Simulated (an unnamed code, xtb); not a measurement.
Zero-point energy: GFN1-xTB against CCSD(T) for 8 period-3 main-group species (kcal/mol; each level at its own relaxed geometries; xtb for GFN1-xTB, GFN2-xTB; the unnamed code for the rest; where no basis is named, def2-TZVP; correlated levels with the program's default frozen cores; DFT functionals carry a dispersion term only where D3 is named; B3LYP without a tag has the VWN-RPA local term).

```tsv
species	quantity	GFN1-xTB	GFN2-xTB	B3LYP/6-31G*	CCSD(T)	GFN1-xTB − CCSD(T)
AlH3, singlet	harmonic zero-point energy	10.74	10.80	11.59	11.73	-0.99
SiHF, singlet	harmonic zero-point energy	4.92	5.21	5.30	5.38	-0.46
[SOF]+, singlet	harmonic zero-point energy	4.00	3.66	3.90	4.01	-0.01
[AlH(OH)]+, singlet	harmonic zero-point energy	11.35	12.07	11.61	12.02	-0.67
CH2Si, bonds 2 C–H, 1 C–Si (C2v), singlet	harmonic zero-point energy	13.53	13.88	13.88	13.65	-0.12
[AlH2]+, singlet	harmonic zero-point energy	6.82	6.87	7.50	7.41	-0.59
AlH2F, singlet	harmonic zero-point energy	8.79	9.12	9.76	9.75	-0.96
CHCl, singlet	harmonic zero-point energy	7.32	6.90	7.05	7.08	+0.24
```

Over these rows GFN1-xTB lies above CCSD(T) in 1 and below it in 7. Mean signed difference -0.45 kcal/mol (median -0.53), mean absolute 0.51 kcal/mol. Range: -0.99 (AlH3, singlet) to +0.24 (CHCl, singlet); the mean absolute value is 5.7 % of the mean CCSD(T) value. Mean absolute difference of the other levels: GFN2-xTB 0.39, B3LYP/6-31G* 0.14. Closest to frozen-core CCSD(T)/def2-TZVP on these rows: B3LYP/6-31G* (levels within 20 % of the best count alike).

CCSD(T) is a level with limits of its own, so these are differences from it and not errors. How the rows were picked: each rests on the lowest structure that CCSD(T) found for a species, here main-group singlets alone, and only if it has the bonds drawn (isomer and cluster sets apart). 29 such values of this class stand on points that pass the checks (modes over 15 cm⁻¹, clear bonding, no singlet with degenerate open orbitals and, where defined, T1 under 0.022 for singlets or 0.03 for open shells and <S²> within 0.1 of the pure value); d metals and atoms beyond krypton are not taken. For 25 of them GFN1-xTB reaches like points (same bonds, angles within 12°, torsions within 30°, angle sums at three-coordinate atoms within 8°) that pass too; the other 4 are left out, so the spread may be understated. These 8, one a species, are a random draw from those not tabulated elsewhere. Differences are taken before rounding.

SiHF, singlet: The run left the line of its start without a push: numerical noise or an electronic solution of lower symmetry bent it.
SiHF, singlet, [SOF]+, singlet, CH2Si, bonds 2 C–H, 1 C–Si (C2v), singlet, CHCl, singlet: The log notes that the restricted HF determinant, a minimum among restricted ones, is lowered by spin polarisation, as is common in HF with low-lying triplets, stretched bonds or diradicals.
[SOF]+, singlet, CHCl, singlet: The multiplicity was held at 1; other spin states were not compared, and one may lie lower.
